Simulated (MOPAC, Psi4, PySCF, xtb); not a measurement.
Two rigid molecules brought together: CH4 ··· C2H4 (SMILES C and C=C). Monomers: optimised at B3LYP-D3(BJ) (def2-TZVP), held rigid. Orientation: lowest of the rigid-body minima from ten starts at GFN2-xTB. The monomers approach along the line of their centres of mass (distance R); nothing else relaxes.

Geometry at R = 3.88 Å (first 5 atoms: monomer A):
```
11

C      0.0000     0.0000     0.0000
H      0.5213    -0.5637     0.7725
H     -0.6209    -0.6761    -0.5862
H     -0.6282     0.7583     0.4654
H      0.7278     0.4815    -0.6517
C      2.3040    -2.2765     2.3518
C      1.7219    -1.4138     3.1712
H      1.8842    -3.2576     2.1656
H      3.2246    -2.0376     1.8332
H      0.8014    -1.6527     3.6898
H      2.1417    -0.4326     3.3574
```

Levels: PBE0/def2-TZVP, counterpoise-corrected (Psi4); HF/aug-cc-pVDZ, counterpoise-corrected (Psi4); RKS-B3LYP/6-311+G** = restricted B3LYP/6-311+G**, spherical d, no counterpoise correction in PySCF; AM1, restricted, heats of formation (MOPAC); GFN1-xTB (xtb).

Interaction energies in kJ/mol (negative: bound); R is the distance of the centres of mass, d the H2···C7 distance.

```json
[
 {"R / Å": "3.28", "d / Å": "2.24", "PBE0/def2-TZVP": "16.76", "HF/aug-cc-pVDZ": "31.02", "RKS-B3LYP/6-311+G**": "21.28", "AM1": "4.89", "GFN1-xTB": "2.60"},
 {"R / Å": "3.46", "d / Å": "2.41", "PBE0/def2-TZVP": "8.09", "HF/aug-cc-pVDZ": "18.22", "RKS-B3LYP/6-311+G**": "11.63", "AM1": "0.38", "GFN1-xTB": "-1.72"},
 {"R / Å": "3.72", "d / Å": "2.66", "PBE0/def2-TZVP": "2.05", "HF/aug-cc-pVDZ": "8.15", "RKS-B3LYP/6-311+G**": "4.59", "AM1": "-0.50", "GFN1-xTB": "-3.44"},
 {"R / Å": "3.88", "d / Å": "2.81", "PBE0/def2-TZVP": "0.38", "HF/aug-cc-pVDZ": "4.83", "RKS-B3LYP/6-311+G**": "2.50", "AM1": "-0.18", "GFN1-xTB": "-3.35"},
 {"R / Å": "4.09", "d / Å": "3.02", "PBE0/def2-TZVP": "-0.63", "HF/aug-cc-pVDZ": "2.33", "RKS-B3LYP/6-311+G**": "1.08", "AM1": "0.17", "GFN1-xTB": "-2.81"},
 {"R / Å": "4.25", "d / Å": "3.17", "PBE0/def2-TZVP": "-0.92", "HF/aug-cc-pVDZ": "1.26", "RKS-B3LYP/6-311+G**": "0.56", "AM1": "0.26", "GFN1-xTB": "-2.34"},
 {"R / Å": "4.54", "d / Å": "3.46", "PBE0/def2-TZVP": "-0.97", "HF/aug-cc-pVDZ": "0.30", "RKS-B3LYP/6-311+G**": "0.19", "AM1": "0.21", "GFN1-xTB": "-1.62"},
 {"R / Å": "4.89", "d / Å": "3.80", "PBE0/def2-TZVP": "-0.76", "HF/aug-cc-pVDZ": "-0.08", "RKS-B3LYP/6-311+G**": "0.07", "AM1": "0.08", "GFN1-xTB": "-1.06"},
 {"R / Å": "5.38", "d / Å": "4.29", "PBE0/def2-TZVP": "-0.43", "HF/aug-cc-pVDZ": "-0.16", "RKS-B3LYP/6-311+G**": "0.00", "AM1": "0.00", "GFN1-xTB": "-0.61"},
 {"R / Å": "6.07", "d / Å": "4.97", "PBE0/def2-TZVP": "-0.17", "HF/aug-cc-pVDZ": "-0.10", "RKS-B3LYP/6-311+G**": "-0.02", "AM1": "-0.02", "GFN1-xTB": "-0.30"},
 {"R / Å": "7.11", "d / Å": "6.00", "PBE0/def2-TZVP": "-0.05", "HF/aug-cc-pVDZ": "-0.04", "RKS-B3LYP/6-311+G**": "-0.02", "AM1": "-0.01", "GFN1-xTB": "-0.12"},
 {"R / Å": "8.40", "d / Å": "7.28", "PBE0/def2-TZVP": "-0.01", "HF/aug-cc-pVDZ": "-0.01", "RKS-B3LYP/6-311+G**": "-0.01", "AM1": "0.00", "GFN1-xTB": "-0.04"}
]
```

Lowest grid point: PBE0/def2-TZVP -0.97 kJ/mol at R = 4.54 Å; HF/aug-cc-pVDZ -0.16 kJ/mol at R = 5.38 Å; RKS-B3LYP/6-311+G** -0.02 kJ/mol at R = 7.11 Å; AM1 -0.50 kJ/mol at R = 3.72 Å; GFN1-xTB -3.44 kJ/mol at R = 3.72 Å.
